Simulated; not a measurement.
## Nudged elastic band run: CH₄NO, charge -1

input.yaml

```yaml
crystal:
  periodic: [false, false, false]
  atoms:
    - { symbol: "N", position_ang: [-0.366131, 0.241893, -0.827113] }
    - { symbol: C, position_ang: [0.53665, 0.286244, 0.361338] }
    - { symbol: O, position_ang: [0.472279, -1.113758, 0.938324] }
    - { symbol: H, position_ang: [-0.232864, 1.126736, -1.339586] }
    - { symbol: H, position_ang: [-1.418491, 0.213864, -0.622815] }
    - { symbol: H, position_ang: [-0.002955, 0.831292, 1.2105] }
    - { symbol: H, position_ang: [1.011522, -1.586272, 0.279342] }
total_charge: -1
basis:
  gaussian: { orbitals: def2-SVP }
hamiltonian:
  xc: revpbe
neb:
  order_check: false
  images: 7
  f_tol: 0.03
  max_iterations: 60
  final_atoms:
    - { symbol: "N", position_ang: [0.34240213, 0.3659194, -0.49423879] }
    - { symbol: C, position_ang: [1.50197975, -0.26670357, -0.45608163] }
    - { symbol: O, position_ang: [1.45299013, -1.29047572, 0.50218292] }
    - { symbol: H, position_ang: [0.40915306, 1.11326331, -1.2082317] }
    - { symbol: H, position_ang: [-2.4914329, 0.74641575, 0.47943744] }
    - { symbol: H, position_ang: [-1.73942187, 0.56614888, 0.29348128] }
    - { symbol: H, position_ang: [0.52433969, -1.23456905, 0.88344049] }
  initial_path:
    images:
      - { positions_ang: [[-0.366131, 0.241893, -0.827113], [0.53665, 0.286244, 0.361338], [0.472279, -1.113758, 0.938324], [-0.232864, 1.126736, -1.339586], [-1.418491, 0.213864, -0.622815], [-0.002955, 0.831292, 1.2105], [1.011522, -1.586272, 0.279342]] }
      - { positions_ang: [[-0.35602056, 0.26915588, -0.80729071], [0.61212579, 0.31601753, 0.32426319], [0.51204236, -1.03807167, 0.97793316], [-0.24499033, 1.14805761, -1.32847276], [-1.37432709, 0.25206002, -0.53402752], [-0.09747953, 0.62572315, 1.03935544], [0.94865937, -1.57294352, 0.3282292]] }
      - { positions_ang: [[-0.34591011, 0.29641877, -0.78746842], [0.68760157, 0.34579106, 0.28718838], [0.55180572, -0.96238534, 1.01754232], [-0.25711667, 1.16937922, -1.31735952], [-1.33016319, 0.29025604, -0.44524003], [-0.19200407, 0.42015429, 0.86821087], [0.88579674, -1.55961504, 0.37711639]] }
      - { positions_ang: [[-0.33579967, 0.32368165, -0.76764612], [0.76307736, 0.37556459, 0.25011357], [0.59156908, -0.88669901, 1.05715148], [-0.269243, 1.19070083, -1.30624628], [-1.28599928, 0.32845205, -0.35645255], [-0.2865286, 0.21458544, 0.69706631], [0.82293411, -1.54628656, 0.42600359]] }
      - { positions_ang: [[-0.32568922, 0.35094454, -0.74782383], [0.83855315, 0.40533812, 0.21303876], [0.63133244, -0.81101267, 1.09676065], [-0.28136934, 1.21202244, -1.29513304], [-1.24183538, 0.36664807, -0.26766506], [-0.38105314, 0.00901659, 0.52592174], [0.76007149, -1.53295808, 0.47489078]] }
      - { positions_ang: [[-0.15866638, 0.35468825, -0.68442757], [1.0044098, 0.2373277, 0.04575867], [0.83674686, -0.93087844, 0.94811621], [-0.10873874, 1.18733265, -1.2734077], [-1.55423476, 0.46158999, -0.08088944], [-0.72064532, 0.14829966, 0.46781163], [0.70113854, -1.45836082, 0.57702821]] }
      - { positions_ang: [[0.00835645, 0.35843197, -0.62103131], [1.17026645, 0.06931728, -0.12152143], [1.04216129, -1.0507442, 0.79947178], [0.06389186, 1.16264287, -1.25168237], [-1.86663414, 0.55653191, 0.10588619], [-1.0602375, 0.28758273, 0.40970151], [0.64220559, -1.38376356, 0.67916564]] }
      - { positions_ang: [[0.17537929, 0.36217568, -0.55763505], [1.3361231, -0.09869315, -0.28880153], [1.24757571, -1.17060996, 0.65082735], [0.23652246, 1.13795309, -1.22995704], [-2.17903352, 0.65147383, 0.29266181], [-1.39982968, 0.42686581, 0.35159139], [0.58327264, -1.3091663, 0.78130306]] }
      - { positions_ang: [[0.34240213, 0.3659194, -0.49423879], [1.50197975, -0.26670357, -0.45608163], [1.45299013, -1.29047572, 0.50218292], [0.40915306, 1.11326331, -1.2082317], [-2.4914329, 0.74641575, 0.47943744], [-1.73942187, 0.56614888, 0.29348128], [0.52433969, -1.23456905, 0.88344049]] }
```

Run as:

```bash
$ dft run input.yaml --threads 1 --pin off --max-ram 2048MiB --backend cpu --events-out ev --progress --plain --runs-dir out
```

Output, in part (warnings, iteration lines):

```
NEB end point (image 0): max|allowed force component| = 1.941e-2 eV/Å (the criterion of neb.relax_end_points is 1.000e-2)
NEB end point (image 8): max|allowed force component| = 2.658e-3 eV/Å (the criterion of neb.relax_end_points is 1.000e-2)
NEB iter   1: max|band force component| = 1.016e2 eV/Å  barrier→ = 17.6695 eV  barrier← = 18.5993 eV  Δτ_max = 0.1963 Å  (253 SCF iters)
NEB iter   2: max|band force component| = 1.742e1 eV/Å  barrier→ = 6.2662 eV  barrier← = 7.1961 eV  Δτ_max = 0.1957 Å  (249 SCF iters)
NEB iter   3: max|band force component| = 1.175e1 eV/Å  barrier→ = 5.7470 eV  barrier← = 6.6769 eV  Δτ_max = 0.1987 Å  (252 SCF iters)
NEB iter   4: max|band force component| = 4.825e0 eV/Å  barrier→ = 5.7311 eV  barrier← = 6.6610 eV  Δτ_max = 0.1998 Å  (239 SCF iters)
NEB iter   5: max|band force component| = 3.080e0 eV/Å  barrier→ = 5.4650 eV  barrier← = 6.3949 eV  Δτ_max = 0.2000 Å  (232 SCF iters)
NEB iter   6: max|band force component| = 5.687e0 eV/Å  barrier→ = 5.9812 eV  barrier← = 6.9110 eV  Δτ_max = 0.1016 Å  (233 SCF iters)
NEB iter   7: max|band force component| = 2.543e0 eV/Å  barrier→ = 5.2729 eV  barrier← = 6.2028 eV  Δτ_max = 0.1629 Å  (226 SCF iters)
NEB iter   8: max|band force component| = 2.393e0 eV/Å  barrier→ = 4.9697 eV  barrier← = 5.8996 eV  Δτ_max = 0.1934 Å  (226 SCF iters)
NEB iter   9: max|band force component| = 1.867e0 eV/Å  barrier→ = 3.7949 eV  barrier← = 4.7248 eV  Δτ_max = 0.2000 Å  (232 SCF iters)
NEB iter  10: max|band force component| = 6.870e0 eV/Å  barrier→ = 4.4247 eV  barrier← = 5.3546 eV  Δτ_max = 0.0998 Å  (233 SCF iters)
NEB iter  11: max|band force component| = 2.510e0 eV/Å  barrier→ = 4.4440 eV  barrier← = 5.3738 eV  Δτ_max = 0.1952 Å  (221 SCF iters)
NEB iter  12: max|band force component| = 2.469e0 eV/Å  barrier→ = 4.7343 eV  barrier← = 5.6642 eV  Δτ_max = 0.1984 Å  (242 SCF iters)
NEB iter  13: max|band force component| = 2.874e0 eV/Å  barrier→ = 4.2510 eV  barrier← = 5.1808 eV  Δτ_max = 0.1008 Å  (227 SCF iters)
NEB iter  14: max|band force component| = 2.826e0 eV/Å  barrier→ = 3.9630 eV  barrier← = 4.8928 eV  Δτ_max = 0.0996 Å  (227 SCF iters)
NEB iter  15: max|band force component| = 2.620e0 eV/Å  barrier→ = 3.4306 eV  barrier← = 4.3605 eV  Δτ_max = 0.1012 Å  (232 SCF iters)
NEB iter  16: max|band force component| = 2.946e0 eV/Å  barrier→ = 2.9619 eV  barrier← = 3.8918 eV  Δτ_max = 0.0494 Å  (230 SCF iters)
NEB iter  17: max|band force component| = 2.694e0 eV/Å  barrier→ = 2.6379 eV  barrier← = 3.5678 eV  Δτ_max = 0.1013 Å  (227 SCF iters)
NEB iter  18: max|band force component| = 3.291e0 eV/Å  barrier→ = 2.8248 eV  barrier← = 3.7547 eV  Δτ_max = 0.0998 Å  (226 SCF iters)
NEB iter  19: max|band force component| = 2.383e0 eV/Å  barrier→ = 3.1238 eV  barrier← = 4.0537 eV  Δτ_max = 0.2000 Å  (224 SCF iters)
NEB iter  20: max|band force component| = 3.817e0 eV/Å  barrier→ = 3.9436 eV  barrier← = 4.8734 eV  Δτ_max = 0.1006 Å  (250 SCF iters)
NEB iter  21: max|band force component| = 1.290e0 eV/Å  barrier→ = 4.3505 eV  barrier← = 5.2803 eV  Δτ_max = 0.1983 Å  (233 SCF iters)
NEB iter  22: max|band force component| = 2.811e0 eV/Å  barrier→ = 4.9063 eV  barrier← = 5.8362 eV  Δτ_max = 0.1000 Å  (241 SCF iters)
NEB iter  23: max|band force component| = 2.586e0 eV/Å  barrier→ = 4.5568 eV  barrier← = 5.4867 eV  Δτ_max = 0.1018 Å  (220 SCF iters)
NEB iter  24: max|band force component| = 2.465e0 eV/Å  barrier→ = 3.8984 eV  barrier← = 4.8283 eV  Δτ_max = 0.2000 Å  (231 SCF iters)
NEB iter  25: max|band force component| = 4.274e0 eV/Å  barrier→ = 2.9234 eV  barrier← = 3.8533 eV  Δτ_max = 0.1023 Å  (252 SCF iters)
NEB iter  26: max|band force component| = 3.181e0 eV/Å  barrier→ = 2.0908 eV  barrier← = 3.0207 eV  Δτ_max = 0.1009 Å  (225 SCF iters)
NEB iter  27: max|band force component| = 2.830e0 eV/Å  barrier→ = 2.1032 eV  barrier← = 3.0331 eV  Δτ_max = 0.2000 Å  (227 SCF iters)
NEB iter  28: max|band force component| = 3.709e0 eV/Å  barrier→ = 2.1191 eV  barrier← = 3.0490 eV  Δτ_max = 0.1000 Å  (246 SCF iters)
NEB iter  29: max|band force component| = 2.430e0 eV/Å  barrier→ = 2.1120 eV  barrier← = 3.0418 eV  Δτ_max = 0.2000 Å  (221 SCF iters)
NEB iter  30: max|band force component| = 2.834e0 eV/Å  barrier→ = 2.0816 eV  barrier← = 3.0115 eV  Δτ_max = 0.1999 Å  (239 SCF iters)
NEB iter  31: max|band force component| = 2.438e0 eV/Å  barrier→ = 2.0599 eV  barrier← = 2.9898 eV  Δτ_max = 0.2000 Å  (249 SCF iters)
NEB iter  32: max|band force component| = 1.838e0 eV/Å  barrier→ = 2.0313 eV  barrier← = 2.9612 eV  Δτ_max = 0.2000 Å  (244 SCF iters)
NEB iter  33: max|band force component| = 2.670e0 eV/Å  barrier→ = 2.0040 eV  barrier← = 2.9339 eV  Δτ_max = 0.1003 Å  (251 SCF iters)
NEB iter  34: max|band force component| = 1.884e0 eV/Å  barrier→ = 1.9915 eV  barrier← = 2.9213 eV  Δτ_max = 0.1014 Å  (228 SCF iters)
NEB iter  35: max|band force component| = 3.001e0 eV/Å  barrier→ = 1.9800 eV  barrier← = 2.9098 eV  Δτ_max = 0.1005 Å  (226 SCF iters)
NEB iter  36: max|band force component| = 2.811e0 eV/Å  barrier→ = 1.9730 eV  barrier← = 2.9029 eV  Δτ_max = 0.2000 Å  (226 SCF iters)
NEB iter  37: max|band force component| = 3.541e0 eV/Å  barrier→ = 1.9921 eV  barrier← = 2.9220 eV  Δτ_max = 0.1994 Å  (247 SCF iters)
NEB iter  38: max|band force component| = 3.650e0 eV/Å  barrier→ = 2.0095 eV  barrier← = 2.9394 eV  Δτ_max = 0.1000 Å  (245 SCF iters)
NEB iter  39: max|band force component| = 3.803e0 eV/Å  barrier→ = 2.0209 eV  barrier← = 2.9507 eV  Δτ_max = 0.2000 Å  (234 SCF iters)
NEB iter  40: max|band force component| = 4.885e0 eV/Å  barrier→ = 3.5160 eV  barrier← = 4.4459 eV  Δτ_max = 0.2000 Å  (269 SCF iters)
NEB iter  41: max|band force component| = 3.418e0 eV/Å  barrier→ = 4.1896 eV  barrier← = 5.1194 eV  Δτ_max = 0.2000 Å  (262 SCF iters)
NEB iter  42: max|band force component| = 3.066e0 eV/Å  barrier→ = 4.6809 eV  barrier← = 5.6108 eV  Δτ_max = 0.1997 Å  (388 SCF iters)
NEB iter  43: max|band force component| = 3.099e0 eV/Å  barrier→ = 4.9410 eV  barrier← = 5.8709 eV  Δτ_max = 0.1004 Å  (284 SCF iters)
NEB iter  44: max|band force component| = 1.876e0 eV/Å  barrier→ = 4.9428 eV  barrier← = 5.8727 eV  Δτ_max = 0.2000 Å  (261 SCF iters)
NEB iter  45: max|band force component| = 1.855e0 eV/Å  barrier→ = 4.9667 eV  barrier← = 5.8965 eV  Δτ_max = 0.2000 Å  (290 SCF iters)
NEB iter  46: max|band force component| = 2.002e0 eV/Å  barrier→ = 4.8505 eV  barrier← = 5.7803 eV  Δτ_max = 0.1985 Å  (286 SCF iters)
NEB iter  47: max|band force component| = 3.336e0 eV/Å  barrier→ = 4.5599 eV  barrier← = 5.4897 eV  Δτ_max = 0.1003 Å  (339 SCF iters)
NEB iter  48: max|band force component| = 2.652e0 eV/Å  barrier→ = 4.3244 eV  barrier← = 5.2542 eV  Δτ_max = 0.1001 Å  (322 SCF iters)
NEB iter  49: max|band force component| = 1.757e0 eV/Å  barrier→ = 4.0713 eV  barrier← = 5.0011 eV  Δτ_max = 0.2000 Å  (307 SCF iters)
NEB iter  50: max|band force component| = 1.772e0 eV/Å  barrier→ = 3.4573 eV  barrier← = 4.3871 eV  Δτ_max = 0.2000 Å  (329 SCF iters)
NEB iter  51: max|band force component| = 2.775e0 eV/Å  barrier→ = 2.7522 eV  barrier← = 3.6820 eV  Δτ_max = 0.1004 Å  (352 SCF iters)
NEB iter  52: max|band force component| = 3.665e0 eV/Å  barrier→ = 2.2664 eV  barrier← = 3.1963 eV  Δτ_max = 0.1009 Å  (329 SCF iters)
NEB iter  53: max|band force component| = 4.257e0 eV/Å  barrier→ = 2.1282 eV  barrier← = 3.0581 eV  Δτ_max = 0.2000 Å  (336 SCF iters)
NEB iter  54: max|band force component| = 5.076e0 eV/Å  barrier→ = 2.6855 eV  barrier← = 3.6153 eV  Δτ_max = 0.2000 Å  (368 SCF iters)
NEB iter  55: max|band force component| = 4.431e0 eV/Å  barrier→ = 3.1106 eV  barrier← = 4.0404 eV  Δτ_max = 0.1999 Å  (293 SCF iters)
NEB iter  56: max|band force component| = 2.963e0 eV/Å  barrier→ = 3.1161 eV  barrier← = 4.0459 eV  Δτ_max = 0.2000 Å  (294 SCF iters)
NEB iter  57: max|band force component| = 5.385e0 eV/Å  barrier→ = 2.9892 eV  barrier← = 3.9190 eV  Δτ_max = 0.1015 Å  (333 SCF iters)
NEB iter  58: max|band force component| = 2.088e0 eV/Å  barrier→ = 2.5957 eV  barrier← = 3.5256 eV  Δτ_max = 0.2000 Å  (284 SCF iters)
NEB iter  59: max|band force component| = 8.641e0 eV/Å  barrier→ = 2.3336 eV  barrier← = 3.2634 eV  Δτ_max = 0.1006 Å  (361 SCF iters)
NEB iter  60: max|band force component| = 2.343e0 eV/Å  barrier→ = 2.0141 eV  barrier← = 2.9439 eV  Δτ_max = 0.2000 Å  (306 SCF iters)
Error: NEB band did not converge after 60 iterations: max|band force component| = 2.34e0 eV/Å (threshold 3.0e-2); raise `neb.max_iterations` in a new run, which can start from the last band evaluated (`neb.initial_path`, with `crystal.atoms` and `neb.final_atoms` set to its first and last images), …
```

The run ended unconverged. The band didn't meet its force threshold, so its energies are provisional: the largest band force was still 2.34 eV/Å, and over the last iterations the top moved between 2.01 and 2.60 eV. Neighbouring images lie up to 4.3 Å apart, so the band is torn or far too coarse. The orbitals stay closed-shell, which can raise the energy where a bond breaks towards radicals; this wasn't checked here. Limits of this set-up: an anion without diffuse functions, the dipole of an ion depends on the origin.

Final band (atoms are numbered from 1 in the order of the input):

```json
{"image": "0", "path coordinate (Å)": "0.00", "energy (kcal/mol)": "0.0", "N1–H5 (Å)": "1.07", "C2–H6 (Å)": "1.14", "H5–H6 (Å)": "2.40"}
{"image": "1", "path coordinate (Å)": "4.25", "energy (kcal/mol)": "46.4", "N1–H5 (Å)": "1.05", "C2–H6 (Å)": "1.14", "H5–H6 (Å)": "3.99"}
{"image": "2", "path coordinate (Å)": "8.49", "energy (kcal/mol)": "46.2", "N1–H5 (Å)": "1.06", "C2–H6 (Å)": "1.19", "H5–H6 (Å)": "6.36"}
{"image": "3", "path coordinate (Å)": "12.76", "energy (kcal/mol)": "45.5", "N1–H5 (Å)": "1.06", "C2–H6 (Å)": "5.17", "H5–H6 (Å)": "2.09"}
{"image": "4", "path coordinate (Å)": "17.03", "energy (kcal/mol)": "-2.4", "N1–H5 (Å)": "1.03", "C2–H6 (Å)": "2.56", "H5–H6 (Å)": "1.62"}
{"image": "5", "path coordinate (Å)": "21.31", "energy (kcal/mol)": "1.8", "N1–H5 (Å)": "1.03", "C2–H6 (Å)": "5.30", "H5–H6 (Å)": "1.61"}
{"image": "6", "path coordinate (Å)": "25.13", "energy (kcal/mol)": "-5.8", "N1–H5 (Å)": "1.03", "C2–H6 (Å)": "4.28", "H5–H6 (Å)": "1.61"}
{"image": "7", "path coordinate (Å)": "28.96", "energy (kcal/mol)": "-6.6", "N1–H5 (Å)": "3.12", "C2–H6 (Å)": "1.79", "H5–H6 (Å)": "3.51"}
{"image": "8", "path coordinate (Å)": "32.84", "energy (kcal/mol)": "-21.4", "N1–H5 (Å)": "3.02", "C2–H6 (Å)": "3.43", "H5–H6 (Å)": "0.80"}
```

Run time: 4 min on 1 thread of Intel(R) Xeon(R) 6975P-C (Granite Rapids) (shared host), peak memory 0.12 GiB.
